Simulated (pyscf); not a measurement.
A first-order saddle from PySCF, ωB97X-D3(BJ)/def2-SVP:

```
B
H 1 1.2134
H 1 1.2134 2 118.40
N 1 1.5835 2 114.53 3 139.97
H 4 1.0135 1 116.67 2 -139.85
H 4 1.0135 5 113.16 1 -139.55
H 4 1.3708 5 121.27 6 -156.99
Si 7 1.8294 4 155.54 5 -102.41
H 8 1.4892 7 132.99 4 -0.04
H 8 1.4965 9 108.70 1 -121.48
H 8 1.4965 9 108.70 10 -117.03
```

Surface: singlet, charge 0. Lowest wavenumbers (cm⁻¹): 1477i, 126, 210, 359, 364.

Q: Which two sides does it connect, and which bonds change?

A: H₂B–NH₂ + SiH₄ ⇌ H₂B–SiH₃ + NH₃, a four-centre exchange read from left to right: B–N, H–Si broken and B–Si, H–N formed. At CCSD(T)/def2-TZVPP + ΔMP2(QZVPP) it lies +2.10 eV from the left side and +0.35 eV from the right (each side as separated species at their lowest minima found). On the product side the descent ends in an adduct with a B–N contact, 1.47 eV under the separated species and 1.71 eV under the saddle at ωB97X-D3(BJ)/def2-TZVP. What is counted as broken (B–N) persists as a longer contact in the product adduct; parting that adduct is a step of its own. At ωB97X-D3(BJ)/def2-TZVP the barrier from the zero used here is 1.97 eV. The same reactants have a lower exit, to BH₃ + H₂N–SiH₃ (highest point, the separated products, at +1.20 eV at ωB97M-D3(BJ)/def2-TZVP, against +2.06 eV here). This is the saddle that the search found; another between the same sides may lie lower. The CCSD(T) − MP2 part came from the unnamed code, without density fitting, on the same reference.
